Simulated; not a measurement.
Input (B3LYP-D3(BJ)/def2-TZVP):

Input:
```yaml
crystal:
  periodic: [false, false, false]
  atoms:
    - {symbol: C, position_ang: [1.10407447, -0.49164359, -0.01913425]}
    - {symbol: C, position_ang: [-0.05169320, 0.47559779, -0.01502791]}
    - {symbol: O, position_ang: [-1.24361514, -0.32502175, 0.02790373]}
    - {symbol: H, position_ang: [-1.96711211, 0.30682942, 0.02922801]}
    - {symbol: H, position_ang: [0.00660887, 1.09290981, 0.91117565]}
    - {symbol: H, position_ang: [-0.02350173, 1.08634697, -0.87216659]}
    - {symbol: H, position_ang: [1.09778493, -1.10372205, 0.88314712]}
    - {symbol: H, position_ang: [1.11222076, -1.11082040, -0.89805090]}
basis:
  gaussian:
    orbitals: def2-TZVP
hamiltonian:
  xc: b3lyp
  dispersion: d3bj
total_charge: -1
relax: {f_tol: 0.002, max_steps: 150}
```

End of the output:

```
mean field: 0.37 GiB planned
mean field evaluation 96: about -4202.6179 eV, gradient 2.9e-1 eV
mean field -4202.60801446 eV, -154.4429959013 hartree, gradient 1.5e-5 eV, S^2 0.000000; 1 other end points of the search recorded, 0 dependent functions left out
the calculation of the forces begins
reference -4202.60825056 eV, -154.4430045780 hartree; 13, 13 occupied and 110, 110 virtual orbitals, 731 factors
Total energy: -4202.77385762 eV, -154.4490905249 hartree
Atom 0 at     1.123597    -0.512123    -0.007883 Å, force     0.000944     0.001539    -0.000076 eV/Å
Atom 1 at     0.023450     0.386887     0.006422 Å, force    -0.000055    -0.001125     0.000104 eV/Å
Atom 2 at    -1.498877    -0.274965     0.022801 Å, force    -0.000850     0.001245    -0.000090 eV/Å
Atom 3 at    -2.097274     0.489855     0.030745 Å, force    -0.000136    -0.000458     0.000063 eV/Å
Atom 4 at    -0.030218     1.010454     0.907477 Å, force     0.000155    -0.000547    -0.000316 eV/Å
Atom 5 at    -0.050977     1.013708    -0.890896 Å, force     0.000436    -0.000616     0.000395 eV/Å
Atom 6 at     1.292992    -1.093388     0.901003 Å, force    -0.000207     0.000122    -0.000457 eV/Å
Atom 7 at     1.272074    -1.089950    -0.922595 Å, force    -0.000286    -0.000160     0.000378 eV/Å
Dipole moment:    -0.470512     0.403486     0.006044 e Å
```

It need not be the lowest isomer of its formula. Whether it binds its extra electron was not tested at this geometry.
